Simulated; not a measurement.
Wurtzite ZnSe (metastable phase) was calculated with RPBE (PAW).

Run with plane-wave cutoff 520 eV, 12×12×6 k mesh (along the axes of the cell as run), Fermi–Dirac smearing 0.01 eV, scalar-relativistic PAW data made under PBE.

The volume scan:

```
V (Å³/atom)  E − E_lowest (meV/atom)
-----------  -----------------------
23.538                          6.59
24.028                          1.59
24.518                          0.00
25.009                          1.47
25.499                          5.68
```

Q: What bulk modulus B0 and pressure derivative B′ does a third-order Birch–Murnaghan fit give?

A: V0 = 24.518 Å³/atom, B0 = 49.9 GPa, B′ = 4.5 (fit to the energies at full precision).

Shape and atoms are relaxed at each volume.

Note: the volume lies 9 % above that of the published cell; the bulk modulus comes from volumes at which shape and atoms were relaxed.

Static lattice: no zero-point or thermal effects.
